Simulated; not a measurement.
Born–Oppenheimer molecular dynamics of BH2O2 (5 atoms, charge 1, multiplicity 1). It starts from a relaxed structure.

Level of theory: RKS PBE/def2-SVP.

```yaml
ensemble: NVT, Langevin thermostat
time_step: 0.25 fs
steps_asked: 400
set_temperature: 300 K
friction: 0.005 /fs
seed: 853191
```

First frame:

```xyz
5
Properties=species:S:1:pos:R:3
O -0.844 -0.013 -0.955
B -0.076 0.052 0.047
O 0.571 0.200 1.122
H -1.132 -0.702 -1.589
H 1.480 0.462 1.375
```

Problem. What does the run give?

Solution. All steps were run.

```yaml
steps_done: 400
time_covered: 100 fs
mean_temperature_over_the_second_half: 182 K
spread_of_the_potential_energy_over_the_second_half: 4.1 meV per atom
mean_potential_energy_of_the_second_half_above_the_start: 16.4 meV per atom
```

The mean temperature of the second half is 39 % below the set value. A run of 0.1 ps of so small a system gives no equilibrium averages. Limits of this set-up: the dipole of an ion depends on the origin.

Problem. What happens to the structure?

Solution. The same pairs are bonded in the first frame and the last. Pairs count as bonded within 1.25 times the sum of covalent radii (0.12 Å more for H–H). This is one draw of velocities; another would differ in detail.

Problem. How do temperature and energy run in time?

Solution. 
| time (fs) | T (K) | potential energy less start (eV) |
| --- | --- | --- |
| 0.0 | 240 | 0.000 |
| 3.2 | 147 | 0.049 |
| 6.5 | 126 | 0.072 |
| 9.8 | 136 | 0.066 |
| 13.0 | 124 | 0.081 |
| 16.2 | 115 | 0.089 |
| 19.5 | 116 | 0.091 |
| 22.8 | 165 | 0.058 |
| 26.0 | 192 | 0.059 |
| 29.2 | 138 | 0.080 |
| 32.5 | 178 | 0.039 |
| 35.8 | 163 | 0.056 |
| 39.0 | 102 | 0.086 |
| 42.2 | 101 | 0.092 |
| 45.5 | 73 | 0.096 |
| 48.8 | 140 | 0.057 |
| 52.0 | 98 | 0.066 |
| 55.2 | 84 | 0.071 |
| 58.5 | 75 | 0.082 |
| 61.8 | 99 | 0.083 |
| 65.0 | 148 | 0.062 |
| 68.2 | 135 | 0.071 |
| 71.5 | 180 | 0.063 |
| 74.8 | 157 | 0.099 |
| 78.0 | 212 | 0.085 |
| 81.2 | 267 | 0.059 |
| 84.5 | 231 | 0.075 |
| 87.8 | 236 | 0.099 |
| 91.0 | 221 | 0.130 |
| 94.2 | 285 | 0.094 |
| 97.5 | 276 | 0.096 |

The run took 4.6 min on 1 thread of Arm Neoverse V1 (shared host), peak memory 0.087 GiB.
